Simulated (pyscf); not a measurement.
O=Cr(=O)(OH)–SH + water (H₂O) -> O=Cr(=O)(OH)–OH + H₂S (four-centre exchange; singlet surface; Cr–S, H–O broken, Cr–O, H–S formed). Structures and frequencies: ωB97X-D3(BJ)/def2-SVP in PySCF. Energies in kJ/mol from the separated reactants.

```tsv
level	barrier	reaction energy
PBE/def2-TZVP	67.7	+7.7
r²SCAN/def2-TZVP	68.2	+5.2
B3LYP-D3(BJ)/def2-TZVP	…	+11.5
PBE0-D3(BJ)/def2-TZVP	…	…
ωB97M-D3(BJ)/def2-TZVP	93.5	+9.1
HF/def2-TZVP	179.0	+6.1
```

Task: Complete the blanks.

Result: 
- B3LYP-D3(BJ)/def2-TZVP, barrier: 84.6
- PBE0-D3(BJ)/def2-TZVP, barrier: 80.4
- PBE0-D3(BJ)/def2-TZVP, reaction energy: +15.2

The functionals in the table span 25.8 kJ/mol in this barrier, from PBE to ωB97M-D3(BJ)/def2-TZVP. On the product side the descent ends in a complex, 29.3 kJ/mol under the separated species and 102.4 kJ/mol under the saddle at ωB97X-D3(BJ)/def2-TZVP. One saddle was located; it need not be the lowest between these sides.
